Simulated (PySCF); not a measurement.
These 9 structures share the formula C3H4F2. Level of theory: PBE0-D3(BJ)/def2-SVP geometry optimisation, gas phase (PySCF 2.14.0). One conformer each; no zero-point energy, no entropy. No frequencies were run at this level. Point groups hold within 0.08 Å.

Question: Order them by energy at this level, lowest first, and give relative energies in kcal/mol.
A. `C/C(F)=C\F`
B. `[F:1]/[CH:2]=[CH:3]/[CH2:4][F:5]` with C2–C3–C4–F5 0°
C. `[CH2:1]=[C:2]([F:3])[CH2:4][F:5]` with C1–C2–C4–F5 0°
D. `F[C@@H]1C[C@@H]1F`
E. `[CH2:1]=[CH:2][CH:3]([F:4])[F:5]` with C1–C2–C3–F4 7°
F. `F[C@@H]1C[C@H]1F`
G. `C1C(F)(C1)F`
H. `[F:1]/[CH:2]=[CH:3]\[CH2:4][F:5]` with C2–C3–C4–F5 129°
I. `C/C(F)=C/F`

Answer: E (0.0), G (2.9), A (3.7), I (4.8), C (5.3), B (7.5), H (7.6), F (11.7), D (14.6).

As drawn, the lowest has two fluorines on one carbon and a C=C bond outside aromatic rings, which the highest lacks; the highest has a three-membered ring, which the lowest lacks. Neighbours under 2.5 kcal/mol apart (FC1(F)CC1 and C/C(F)=C\F; C/C(F)=C\F and C/C(F)=C/F; C/C(F)=C/F and C=C(F)CF; C=C(F)CF and F/C=C/CF; others) can change places with a better method, another conformer or zero-point energy. C/C(F)=C\F and C/C(F)=C/F are stereoisomers, 1.1 kcal/mol apart in the conformers taken. F/C=C/CF and F/C=C\CF are stereoisomers, 0.1 kcal/mol apart in the conformers taken. F[C@@H]1C[C@H]1F and F[C@@H]1C[C@@H]1F are stereoisomers, 2.9 kcal/mol apart in the conformers taken.

```tsv
SMILES	E (Eh)	E rel (kcal/mol)	dipole (D)	point group	A, B, C (MHz)
C=CC(F)F	-315.81608	0.0	1.99	C1	8981, 4216, 3125
FC1(F)CC1	-315.81140	2.9	1.99	C2v	7255, 5604, 4264
C/C(F)=C\F	-315.81017	3.7	0.64	Cs	9051, 3812, 2728
C/C(F)=C/F	-315.80845	4.8	2.63	Cs	9896, 3747, 2765
C=C(F)CF	-315.80770	5.3	0.45	Cs	9560, 3828, 2782
F/C=C/CF	-315.80419	7.5	1.59	Cs	16201, 2571, 2251
F/C=C\CF	-315.80398	7.6	1.80	C1	14239, 2622, 2379
F[C@@H]1C[C@H]1F	-315.79736	11.7	1.03	C2	11627, 3588, 3093
F[C@@H]1C[C@@H]1F	-315.79282	14.6	2.61	Cs	8020, 4998, 3695
```

Q: How do the relative energies change in single points at PBE0/pcSseg-1 (no added dispersion term) on the same geometries?

A: 
| SMILES | PBE0-D3(BJ)/def2-SVP (kcal/mol) | PBE0/pcSseg-1 (kcal/mol) | shift |
| --- | --- | --- | --- |
| C=CC(F)F | 0.0 | 0.0 | 0.0 |
| FC1(F)CC1 | 2.9 | 5.4 | +2.5 |
| C/C(F)=C\F | 3.7 | 4.6 | +0.9 |
| C/C(F)=C/F | 4.8 | 5.6 | +0.8 |
| C=C(F)CF | 5.3 | 5.5 | +0.2 |
| F/C=C/CF | 7.5 | 7.7 | +0.2 |
| F/C=C\CF | 7.6 | 7.5 | -0.1 |
| F[C@@H]1C[C@H]1F | 11.7 | 13.4 | +1.7 |
| F[C@@H]1C[C@@H]1F | 14.6 | 16.4 | +1.8 |

Each column counts from its own lowest isomer. The lowest isomer stays, but the order above it changes; the largest shift is 2.5 kcal/mol.

Q: As an exercise, what shares would exp(−E/RT) give at 1000 K from these electronic energies alone (no entropy, no degeneracies)?

A: RT = 1.987 kcal/mol: C=CC(F)F 62.8 %, FC1(F)CC1 14.3 %, C/C(F)=C\F 9.7 %, C/C(F)=C/F 5.6 %, C=C(F)CF 4.5 %, F/C=C/CF 1.5 %, F/C=C\CF 1.4 %, F[C@@H]1C[C@H]1F 0.2 %, F[C@@H]1C[C@@H]1F under 0.1 %.

Wall time of the runs with 9 atoms in the input: PBE0/pcSseg-1 NMR shielding (9 runs), 4.5 to 7.5 s each; PBE0-D3(BJ)/def2-SVP geometry optimisation (9 runs), 12 to 25 s each. They ran on one thread of Arm Neoverse V1 (where recorded). Each time covers all that its run computed. Some hosts were shared with other jobs.
